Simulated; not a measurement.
**InAgO₂ (R-3m, No. 166)**

Method: PBEsol+SOC (plane waves, PAW).

Settings: plane-wave cutoff 520 eV, 12×12×12 k mesh, Fermi–Dirac smearing 0.01 eV, PAW data made under PBE.

Cell: measured lattice: a = b = 3.2768 Å, c = 18.8779 Å, α = β = 90.00°, γ = 120.00°.

```yaml
band_gap: 0.28 eV (indirect)
smallest_direct_gap_on_the_k_points_sampled: 0.99 eV
```

Note: cell and atoms aren't relaxed at this level (largest force component 0.23 eV/Å).

The computed numbers hold no vibrational or temperature effects.

The program is an electronic-structure code.
